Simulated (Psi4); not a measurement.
# CH2BCl (SMILES B[C]Cl): U-wB97X-V/aug-cc-pVDZ, part 2 of 2

Psi4 1.11. Earlier steps stand in the parts before.

**3. The doublet anion**

The input, run.py:

```python
import numpy as np
from ase.calculators.psi4 import Psi4
from ase import Atoms

mol = Atoms(['B', 'C', 'Cl', 'H', 'H'], positions=[
    [0.414180, 0.139370, -0.472520],
    [-0.487440, 0.280880, 0.684730],
    [-1.470630, -0.583120, 1.652980],
    [0.575730, -0.915570, -0.969770],
    [0.968160, 1.078440, -0.895430],
])
calc = Psi4(atoms=mol, method='wb97x-v', basis='aug-cc-pVDZ', memory='1600MB', num_threads=1, charge=-1, multiplicity=2, label='calc', reference='uks')
calc.psi4.set_options({'puream': True, 'e_convergence': 1e-09, 'd_convergence': 1e-08, 'scf_type': 'pk', 'dft_radial_points': 99, 'dft_spherical_points': 590, 'maxiter': 200})
mol.calc = calc

print(f'energy: {mol.get_potential_energy():.6f} eV')
```

Run with:

```bash
python run.py
```

calc.dat:

```text
=> Loading Basis Set <=

    Name: AUG-CC-PVDZ
    Role: ORBITAL
    Keyword: BASIS

         ---------------------------------------------------------
                                   SCF
                              UKS Reference
                        1 Threads,   1525 MiB Core
         ---------------------------------------------------------

  ==> Geometry <==

    Molecular point group: c1
    Full point group: C1

    Geometry (in Angstrom), charge = -1, multiplicity = 2:

       Center              X                  Y                   Z               Mass
    ------------   -----------------  -----------------  -----------------  -----------------
         B            1.266929981230     0.394762456463    -1.454915746289    11.009305360000
         C            0.365309981230     0.536272456463    -0.297665746289    12.000000000000
         CL          -0.617880018770    -0.327727543537     0.670584253711    34.968852682000
         H            1.428479981230    -0.660177543537    -1.952165746289     1.007825032230
         H            1.820909981230     1.333832456463    -1.877825746289     1.007825032230

  Running in c1 symmetry.

  Rotational constants: A =      3.86957  B =      0.18263  C =      0.17440 [cm^-1]
  Rotational constants: A = 116006.82637  B =   5475.01246  C =   5228.26425 [MHz]
  Nuclear repulsion =   71.802307569803247

  Charge       = -1
  Multiplicity = 2
  Electrons    = 31
  Nalpha       = 16
  Nbeta        = 15

  ==> Algorithm <==

  SCF Algorithm Type is PK.
  DIIS enabled.
  MOM disabled.
  Fractional occupation disabled.
  Guess Type is SAD.
  Energy threshold   = 1.00e-09
  Density threshold  = 1.00e-08
  Integral threshold = 1.00e-12

  ==> Primary Basis <==

  Basis Set: AUG-CC-PVDZ
    Blend: AUG-CC-PVDZ
    Number of shells: 39
    Number of basis functions: 91
    Number of Cartesian functions: 97
    Spherical Harmonics?: true
    Max angular momentum: 2

  ==> DFT Potential <==

   => LibXC <=

    Version 7.1.2

   => Composite Functional: WB97X-V <=

    wB97X-V Hyb-GGA Exchange-Correlation Functional

    Deriv               =              1
    GGA                 =           TRUE
    Meta                =          FALSE

    Exchange Hybrid     =           TRUE
    MP2 Hybrid          =          FALSE

   => Exchange-Correlation Functionals <=

    1.0000   wB97X-V range-separated functional

   => Exact (HF) Exchange <=

    0.8330            HF,LR [omega = 0.3000]
    0.1670               HF

   => LibXC Density Thresholds  <==

    XC_HYB_GGA_XC_WB97X_V:  1.00E-14

   => VV10 Non-Local Parameters <=

    VV10 B              =     6.0000E+00
    VV10 C              =     1.0000E-02

   => Molecular Quadrature <=

    Radial Scheme          =       TREUTLER
    Pruning Scheme         =           NONE
    Nuclear Scheme         =       TREUTLER

    Blocking Scheme        =         OCTREE
    BS radius alpha        =              1
    Pruning alpha          =              1
    Radial Points          =             99
    Spherical Points       =            590
    Total Points           =         283121
    Total Blocks           =           2117
    Max Points             =            256
    Max Functions          =             91
    Weights Tolerance      =       1.00E-15

  ==> Integral Setup <==

  Using in-core PK algorithm.
   Calculation information:
      Number of atoms:                   5
      Number of AO shells:              39
      Number of primitives:            117
      Number of atomic orbitals:        97
      Number of basis functions:        91

      Integral cutoff                 1.00e-12
      Number of threads:                 1

  Performing in-core PK
  Using 26290173 doubles for integral storage.
  We computed 304104 shell quartets total.
  Whereas there are 304590 unique shell quartets.

  Computing range-separated integrals for PK
  We computed 304104 wK shell quartets total.
  Whereas there are 304590 wK unique shell quartets.

  ==> DiskJK: Disk-Based J/K Matrices <==

    J tasked:                  Yes
    K tasked:                  Yes
    wK tasked:                 Yes
    Omega:               3.000E-01
    Memory [MiB]:              523
    Schwarz Cutoff:          1E-12

  Cached 50.0% of DFT collocation blocks in 0.355 [GiB].

  Minimum eigenvalue in the overlap matrix is 1.4247765233E-04.
  Reciprocal condition number of the overlap matrix is 1.8374349849E-05.
    Using symmetric orthogonalization.

  ==> Pre-Iterations <==

  SCF Guess: Superposition of Atomic Densities via on-the-fly atomic UHF (no occupation information).

   -------------------------
    Irrep   Nso     Nmo
   -------------------------
     A         91      91
   -------------------------
    Total      91      91
   -------------------------

  ==> Iterations <==

                        Total Energy        Delta E     RMS |[F,P]|

   @UKS iter SAD:  -523.53004078869731   -5.23530e+02   0.00000e+00
   @UKS iter   1:  -523.96152491554960   -4.31484e-01   6.26825e-03 ADIIS/DIIS
   @UKS iter   2:  -524.05372325846099   -9.21983e-02   5.26116e-03 ADIIS/DIIS
   @UKS iter   3:  -524.19768133716218   -1.43958e-01   8.26154e-04 ADIIS/DIIS
   @UKS iter   4:  -524.20131906743586   -3.63773e-03   3.75173e-04 ADIIS/DIIS
   @UKS iter   5:  -524.20245594942105   -1.13688e-03   1.12710e-04 ADIIS/DIIS
   @UKS iter   6:  -524.20267282653890   -2.16877e-04   4.60697e-05 DIIS
   @UKS iter   7:  -524.20274821831140   -7.53918e-05   2.40048e-05 DIIS
   @UKS iter   8:  -524.20277263893956   -2.44206e-05   1.52534e-05 DIIS
   @UKS iter   9:  -524.20278695911929   -1.43202e-05   8.77440e-06 DIIS
   @UKS iter  10:  -524.20279266641501   -5.70730e-06   2.38375e-06 DIIS
   @UKS iter  11:  -524.20279296635124   -2.99936e-07   6.37114e-07 DIIS
   @UKS iter  12:  -524.20279297485888   -8.50764e-09   2.24265e-07 DIIS
   @UKS iter  13:  -524.20279297597949   -1.12061e-09   7.39866e-08 DIIS
   @UKS iter  14:  -524.20279297610421   -1.24714e-10   3.49672e-08 DIIS
   @UKS iter  15:  -524.20279297612171   -1.75078e-11   1.15704e-08 DIIS
   @UKS iter  16:  -524.20279297612319   -1.47793e-12   5.05196e-09 DIIS
  Energy and wave function converged.

  ==> Post-Iterations <==

   Electrons on quadrature grid:
      Nalpha   =   16.0000004806 ; deviation = 4.806e-07
      Nbeta    =   15.0000005394 ; deviation = 5.394e-07
      Ntotal   =   31.0000010200 ; deviation = 1.020e-06

   @Spin Contamination Metric:   1.566711092E-02
   @S^2 Expected:                7.500000000E-01
   @S^2 Observed:                7.656671109E-01
   @S   Expected:                5.000000000E-01
   @S   Observed:                5.000000000E-01

    Orbital Energies [Eh]
    ---------------------

    Alpha Occupied:

       1A   -101.362581     2A    -10.091347     3A     -9.390632
       4A     -7.144766     5A     -7.137767     6A     -7.136041
       7A     -6.595342     8A     -0.827515     9A     -0.531056
      10A     -0.398375    11A     -0.307427    12A     -0.291518
      13A     -0.279542    14A     -0.229205    15A     -0.087526
      16A     -0.082099

    Alpha Virtual:

      17A      0.154964    18A      0.170215    19A      0.175093
      20A      0.175156    21A      0.207883    22A      0.224683
      23A      0.237123    24A      0.283520    25A      0.294918
      26A      0.302627    27A      0.307024    28A      0.308861
      29A      0.317605    30A      0.352016    31A      0.393954
      32A      0.406761    33A      0.418173    34A      0.450645
      35A      0.459792    36A      0.495855    37A      0.512699
      38A      0.543005    39A      0.568112    40A      0.589267
      41A      0.597963    42A      0.614268    43A      0.639029
      44A      0.643206    45A      0.667481    46A      0.675520
      47A      0.690480    48A      0.705744    49A      0.714804
      50A      0.743830    51A      0.744928    52A      0.772511
      53A      0.803198    54A      0.841369    55A      0.864355
      56A      0.921039    57A      0.928856    58A      1.003896
      59A      1.051274    60A      1.091419    61A      1.126162
      62A      1.140485    63A      1.144836    64A      1.216901
      65A      1.304865    66A      1.310093    67A      1.326469
      68A      1.381514    69A      1.412749    70A      1.435198
      71A      1.443836    72A      1.462634    73A      1.490752
      74A      1.507325    75A      1.510665    76A      1.656703
      77A      1.744610    78A      1.793390    79A      1.838132
      80A      1.869181    81A      1.977150    82A      2.015286
      83A      2.037931    84A      2.143700    85A      2.253191
      86A      2.317794    87A      2.390685    88A      2.518322
      89A      2.619691    90A      2.845334    91A      3.005573

    Beta Occupied:

       1A   -101.361863     2A    -10.079963     3A     -9.389936
       4A     -7.144087     5A     -7.135837     6A     -7.135434
       7A     -6.595491     8A     -0.817137     9A     -0.503603
      10A     -0.388677    11A     -0.285146    12A     -0.281141
      13A     -0.262805    14A     -0.220742    15A     -0.067504

    Beta Virtual:

      16A      0.156262    17A      0.170640    18A      0.173113
      19A      0.175925    20A      0.208652    21A      0.217697
      22A      0.233641    23A      0.241317    24A      0.284151
      25A      0.296433    26A      0.307105    27A      0.308584
      28A      0.316727    29A      0.324707    30A      0.355289
      31A      0.402481    32A      0.408633    33A      0.418826
      34A      0.455166    35A      0.461718    36A      0.505914
      37A      0.515992    38A      0.545428    39A      0.570829
      40A      0.590800    41A      0.602949    42A      0.618117
      43A      0.644791    44A      0.645131    45A      0.678305
      46A      0.679432    47A      0.695872    48A      0.708569
      49A      0.720534    50A      0.747390    51A      0.748996
      52A      0.775816    53A      0.807060    54A      0.846657
      55A      0.869131    56A      0.930740    57A      0.931010
      58A      1.020409    59A      1.056862    60A      1.098782
      61A      1.127023    62A      1.145697    63A      1.157913
      64A      1.231749    65A      1.308359    66A      1.320196
      67A      1.325809    68A      1.382170    69A      1.418497
      70A      1.439306    71A      1.446970    72A      1.466030
      73A      1.496776    74A      1.511894    75A      1.515750
      76A      1.667948    77A      1.747190    78A      1.801983
      79A      1.874638    80A      1.900912    81A      1.988307
      82A      2.028988    83A      2.048400    84A      2.147259
      85A      2.257723    86A      2.326728    87A      2.408721
      88A      2.524957    89A      2.630956    90A      2.850035
      91A      3.017064

    Final Occupation by Irrep:
              A
    DOCC [    15 ]
    SOCC [     1 ]
    NA   [    16 ]
    NB   [    15 ]

  @UKS Final Energy:  -524.20279297612319

   => Energetics <=

    Nuclear Repulsion Energy =             71.8023075698032471
    One-Electron Energy =                -869.2656634121563002
    Two-Electron Energy =                 301.5060549076706025
    DFT Exchange-Correlation Energy =     -28.3711642554895427
    Empirical Dispersion Energy =           0.0000000000000000
    VV10 Nonlocal Energy =                  0.1256722140487680
    Total Energy =                       -524.2027929761231917

  UHF NO Occupations:
  HONO-2 :   14  A 1.9990185
  HONO-1 :   15  A 1.9939421
  HONO-0 :   16  A 1.0000000
  LUNO+0 :   17  A 0.0060579
  LUNO+1 :   18  A 0.0009815
  LUNO+2 :   19  A 0.0004452
  LUNO+3 :   20  A 0.0001856

Computation Completed

Properties will be evaluated at   0.000000,   0.000000,   0.000000 [a0]

Properties computed using the SCF density matrix

 Multipole Moments:

 ------------------------------------------------------------------------------------
     Multipole            Electronic (a.u.)      Nuclear  (a.u.)        Total (a.u.)
 ------------------------------------------------------------------------------------

 L = 1.  Multiply by 2.5417464519 to convert [e a0] to [Debye]
 Dipole X            :         -3.6493273            2.4036172           -1.2457102
 Dipole Y            :         -1.2278602            0.5550762           -0.6727840
 Dipole Z            :          4.1630978           -2.8168870            1.3462109
 Magnitude           :                                                    1.9536417

 ------------------------------------------------------------------------------------

	total time  =         65 seconds =       1.08 minutes
```

On the terminal:

```text
energy: -14264.284555 eV
```

Wall time 68 s (1 thread of Intel Xeon 6975P-C (Granite Rapids), shared host); peak memory 0.9 GiB.

**4. Summary of results**

The summary covers parts 1 to 2.

At U-wB97X-V/aug-cc-pVDZ:

| quantity | value |
| --- | --- |
| triplet CH2BCl: total energy | -524.14251 Eh |
| triplet CH2BCl: dipole moment | 0.68 D |
| triplet CH2BCl: HOMO energy (highest over α and β) | -9.11 eV |
| triplet CH2BCl: LUMO energy (lowest over α and β) | -1.54 eV |
| triplet CH2BCl: ⟨S²⟩ | 2.007 |
| doublet anion: total energy | -524.20279 Eh |
| doublet anion: HOMO energy (highest over α and β) | -1.84 eV |
| doublet anion: LUMO energy (lowest over α and β) | 4.22 eV |
| doublet anion: ⟨S²⟩ | 0.766 |
| vertical electron affinity (to the doublet anion) | 1.640 eV |

What this shows: At fixed nuclei the extra electron is bound by 1.64 eV (158 kJ/mol).
